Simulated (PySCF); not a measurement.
These 5 structures share the formula C5H10O. Method used: PBE0-D3(BJ)/def2-SVP geometry optimisation, gas phase in PySCF 2.14.0. One conformer each; no zero-point energy, no entropy. No frequencies were run at this level. Point groups hold within 0.08 Å.

Task: Rank from lowest to highest electronic energy at this level (kJ/mol).
A. `[CH2:1]=[CH:2][CH2:3][O:4][CH2:5][CH3:6]` with C1–C2–C3–O4 -133°, C2–C3–O4–C5 -176°, C3–O4–C5–C6 179°
B. `CC(C=O)(C)C`
C. `[CH3:1][CH2:2]/[CH:3]=[CH:4]/[O:5][CH3:6]` with C1–C2–C3–C4 -118°, C3–C4–O5–C6 -1°
D. `[CH2:1]=[CH:2][CH2:3][C@@H:4]([CH3:5])[OH:6]` with C1–C2–C3–C4 102°, C2–C3–C4–C5 180°, C3–C4–O6–H 46°
E. `[CH3:1]/[CH:2]=[CH:3]/[C@H:4]([CH3:5])[OH:6]` with C2–C3–C4–C5 -121°, C3–C4–O6–H -53°

Result: B (0.0), E (56.5), D (61.4), C (85.4), A (110.9).

As drawn, the lowest has a C=O bond and a quaternary carbon, which the highest lacks; the highest has a C=C bond outside aromatic rings, which the lowest lacks. Neighbours about 10 kJ/mol apart or less (C/C=C/[C@H](C)O and C=CC[C@@H](C)O) can change places with a better method, another conformer or zero-point energy.

```tsv
SMILES	E (Eh)	E rel (kJ/mol)	dipole (D)	point group	A, B, C (MHz)
CC(C)(C)C=O	-271.26426	0.0	2.61	Cs	4464, 2786, 2748
C/C=C/[C@H](C)O	-271.24273	56.5	1.84	C1	7723, 1725, 1533
C=CC[C@@H](C)O	-271.24085	61.4	1.54	C1	7396, 2127, 1825
CC/C=C/OC	-271.23175	85.4	0.99	C1	10153, 1533, 1440
C=CCOCC	-271.22200	110.9	1.14	C1	15431, 1388, 1345
```

Cost: 5 timed runs behind this (PBE0-D3(BJ)/def2-SVP geometry optimisation; inputs of 16 atoms) took 36 to 81 s of wall time each (median 71 s), on one thread of various Arm Neoverse and Intel Xeon processors (where recorded). Some hosts were shared with other jobs, which can slow a run.
